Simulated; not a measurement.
Results of PBE (plane waves, PAW) for double-hcp Co (ABAC stacking, not the ordinary hcp phase, which has the same space group; P6₃/mmc, No. 194; start mp-1183710).

Numerical settings: plane-wave cutoff 500 eV, 36×36×10 k mesh (along the axes of the cell as run), Fermi–Dirac smearing 0.1 eV, ferromagnetic start, scalar-relativistic PAW data made under PBE.

Cell (relaxed at this level):

```yaml
crystal:
  lattice:
    - [2.49290, 0.00000, 0.00000]
    - [-1.24645, 2.15891, 0.00000]
    - [0.00000, 0.00000, 8.09701]
  atoms:
    - { symbol: Co, position: [0.00000, 0.00000, 0.00000] }
    - { symbol: Co, position: [0.00000, 0.00000, 0.50000] }
    - { symbol: Co, position: [0.33333, 0.66667, 0.25000] }
    - { symbol: Co, position: [0.66667, 0.33333, 0.75000] }
```

### Question
What does this level give for the magnetic moment per atom (the cell's total over its atoms)?

### Answer

- magnetic moment per atom (the cell's total over its atoms): 1.63 μB

The run finds no gap.

Note: the magnetic order was assumed, not searched for or taken from measurement; the relaxation could not lower the start's symmetry, so the cell can be a saddle point above a distorted one.

Moments are spin moments.

The computed numbers hold no vibrational or temperature effects.

The result took very roughly 29 core-minutes.

A start named mp-… is a Materials Project structure, which can be a computed phase never made.
